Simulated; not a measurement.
Molecule: C3H3 (charge 0, doublet). SMILES: [CH]=C=C
Structure (B3LYP-D3(BJ)/def2-TZVP minimum search):
```xyz
6

C     -0.0003    -0.0188     0.1135
C     -0.0037    -0.2179     1.3177
C      0.0034     0.2038    -1.2323
H     -0.0066    -0.3912     2.3654
H      0.9329     0.3302    -1.7707
H     -0.9230     0.2584    -1.7878
```
Charge 0, spin multiplicity 2.

Wanted: atomisation energy, in kcal/mol. Conventions: no spin-orbit coupling; UHF or UKS for open shells; LANL2DZ all-electron up to Ne; atomisation electronic, to ground-state atoms; non-relativistic; dispersion terms only where a functional's name holds one. First-principles rows: single points at B3LYP-D3(BJ) geometries.

```csv
species,coefficient,"E at B3LYP/LANL2DZ, Eh","E at wB97X-V/def2-TZVPD, Eh"
[CH]=C=C,-1,-115.98466,-116.00243
C atom,+3,-37.85342,-37.84665
H atom,+3,-0.49891,-0.50049
```

 1 Eh = 627.5095 kcal/mol.

Question: Work the quantity out at each level.

Answer: 
- B3LYP/LANL2DZ: the sum of coefficient times E is 0.92767 Eh, or 582.12 kcal/mol. Result: 582.1 kcal/mol.
- wB97X-V/def2-TZVPD: the sum of coefficient times E is 0.96101 Eh, or 603.04 kcal/mol. Result: 603.0 kcal/mol.
